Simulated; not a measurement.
# CNS: the cost of one run

Computed with an electronic-structure code (the levels named in each step, unless a step's input says otherwise).

### Step 1. The starting structure

Bond lengths: N1–C2 1.158 Å, C2–S3 1.629 Å. Angles: N1–C2–S3 180.0°.

As a file:

```xyz
3

N     0.0000    0.0000   -1.3145
C     0.0000    0.0000   -0.1570
S     0.0000    0.0000    1.4715
```

### Step 2. A rough first relaxation, PBE-D4/def2-SVP

This run stands in another session on the same molecule. It ended at:

```xyz
3

N     0.0000    0.0000   -1.3433
C     0.0000    0.0000   -0.1443
S     0.0000    0.0000    1.4876
```

### Step 3. Relaxation, PBE0-D4/def2-TZVPP

This run stands in another session on the same molecule. It ended at:

```xyz
3

N     0.0000    0.0000   -1.3226
C     0.0000    0.0000   -0.1481
S     0.0000    0.0000    1.4707
```

### Step 4. Relaxation, CCSD(T)/cc-pV(T+d)Z

input.yaml

```yaml
crystal:
  periodic: [false, false, false]
  atoms:
    - { symbol: "N", position_ang: [0.0, 0.0, -1.32261634] }
    - { symbol: C, position_ang: [0.0, 0.0, -0.14810984] }
    - { symbol: S, position_ang: [0.0, 0.0, 1.47072618] }
magnetization:
  spin_polarized: true
  initial_magnetization: 1
basis:
  gaussian: { orbitals: "cc-pV(T+d)Z.json" }
correlation:
  method: ccsd_t
scf:
  omitted_lower_state_checks: [cluster_reference]
relax:
  f_tol: 0.002
  max_steps: 40
```

On the command line:

```bash
> dft run input.yaml --threads 4 --pin off --max-ram 10240MiB --backend cpu --events-out ev --progress --plain --runs-dir out
```

**Question.** How long does this run take on 4 threads of AMD EPYC (Zen 3), shared host, and how much memory does it need?

About 7.9 min, with a peak of 1 GiB.
